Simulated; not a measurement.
Input (CCSD(T)/aug-cc-pVDZ):

Input:
```yaml
crystal:
  periodic: [false, false, false]
  atoms:
    - {symbol: C, position_ang: [-0.06202131, -0.12897927, 0.24357143]}
    - {symbol: C, position_ang: [-0.00836144, -0.78607026, -0.96303711]}
    - {symbol: C, position_ang: [-0.01037813, 0.73506140, -0.97201260]}
    - {symbol: C, position_ang: [-0.03390126, -0.02224928, 1.59714360]}
    - {symbol: H, position_ang: [0.77768823, -1.43566092, -1.33626297]}
    - {symbol: H, position_ang: [0.90443913, 1.34040822, -1.07804562]}
    - {symbol: H, position_ang: [-0.89271719, 1.26925688, -1.34476163]}
    - {symbol: H, position_ang: [0.07922200, -0.89460119, 2.23650899]}
    - {symbol: H, position_ang: [-0.18065935, 0.93402158, 2.08856936]}
basis:
  gaussian:
    orbitals: aug-cc-pVDZ
total_charge: -1
magnetization: {spin_polarized: false}
correlation: {method: ccsd_t, electrons: outside_noble_gas}
output: {forces: true}
```

End of the output:

```
cycle  15  -16.65211918 eV  change   -5.0e-6 eV  update   3.6e-6
cycle  16  -16.65211933 eV  change   -1.5e-7 eV  update   1.6e-6
perturbative correction -0.75200123 eV, -0.0276355355 hartree
the calculation of the forces begins
Total energy: -4214.86832392 eV, -154.8935539638 hartree
Atom 0 at    -0.062021    -0.128979     0.243571 Å, force    -0.145189     0.187872     0.231872 eV/Å
Atom 1 at    -0.008361    -0.786070    -0.963037 Å, force    -0.233582    -0.976778    -0.955823 eV/Å
Atom 2 at    -0.010378     0.735061    -0.972013 Å, force    -0.048193     0.647830    -0.345342 eV/Å
Atom 3 at    -0.033901    -0.022249     1.597144 Å, force     0.059511     0.047123     0.909700 eV/Å
Atom 4 at     0.777688    -1.435661    -1.336263 Å, force     0.342926    -0.306399    -0.180559 eV/Å
Atom 5 at     0.904439     1.340408    -1.078046 Å, force     0.386184     0.190001    -0.043429 eV/Å
Atom 6 at    -0.892717     1.269257    -1.344762 Å, force    -0.340953     0.166755    -0.122167 eV/Å
Atom 7 at     0.079222    -0.894601     2.236509 Å, force     0.045015    -0.417577     0.286580 eV/Å
Atom 8 at    -0.180659     0.934022     2.088569 Å, force    -0.065719     0.461173     0.219168 eV/Å
Dipole moment:     0.202675     0.264442     0.009020 e Å
```
